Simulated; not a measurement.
Program: an electronic-structure code.

Input:

```yaml
crystal:
  periodic: [false, false, false]
  atoms:
    - { symbol: O, position_ang: [-1.059741, 0.869607, 0.629725] }
    - { symbol: C, position_ang: [0.234205, 0.481658, 0.37282] }
    - { symbol: C, position_ang: [0.38347, -0.69841, -0.523325] }
    - { symbol: S, position_ang: [-0.869013, -1.49346, -1.1681] }
    - { symbol: H, position_ang: [-1.632649, 0.250604, 0.140133] }
    - { symbol: H, position_ang: [0.785738, 0.235856, 1.308467] }
    - { symbol: H, position_ang: [0.828043, 1.302597, -0.089206] }
    - { symbol: H, position_ang: [1.422048, -1.005553, -0.726415] }
basis:
  gaussian: { orbitals: def2-SVP }
hamiltonian:
  xc: pbe0
  dispersion: d4
neb:
  order_check: false
  images: 5
  f_tol: 0.05
  max_iterations: 8
  final_atoms:
    - { symbol: O, position_ang: [-1.1943501, 0.50037336, 0.7528044] }
    - { symbol: C, position_ang: [0.18825179, 0.61486586, 0.522346] }
    - { symbol: C, position_ang: [0.9092074, -0.34458477, -0.33739246] }
    - { symbol: S, position_ang: [-0.11356965, -1.51811382, -0.93753227] }
    - { symbol: H, position_ang: [-1.65819901, 0.7546171, -0.05283029] }
    - { symbol: H, position_ang: [0.69400483, 0.5362342, 1.50510358] }
    - { symbol: H, position_ang: [0.48070425, 1.6257352, 0.16330675] }
    - { symbol: H, position_ang: [0.78605148, -2.22622813, -1.67170674] }
  initial_path: idpp
  optimiser: quickmin
```

Run as:

```bash
$ dft run input.yaml --threads 1 --pin off --max-ram 2048MiB --backend cpu --events-out ev --progress --plain --runs-dir out
```

Task: What happens when this is run?

Result: The input was rejected before any iteration.

```
Error: YAML parse error: error: line 32 column 14: unknown variant `quickmin`, expected one of quadratic_models, fire, lbfgs
  --> <input>:32:14
   |
30 |     - { symbol: H, position_ang: [0.78605148, -2.22622813, -1.67170674] }
31 |   initial_path: idpp
32 |   optimiser: quickmin
   |              ^ unknown variant `quickmin`, expected one of quadratic_models, fire, lbfgs
```

Run time: the PBE0-D4/def2-SVP path search behind this (8 atoms in its input) lasted 0.02 s of wall time on one thread of Arm Neoverse V2. The host was shared, so the time is rough. The program was a development build.
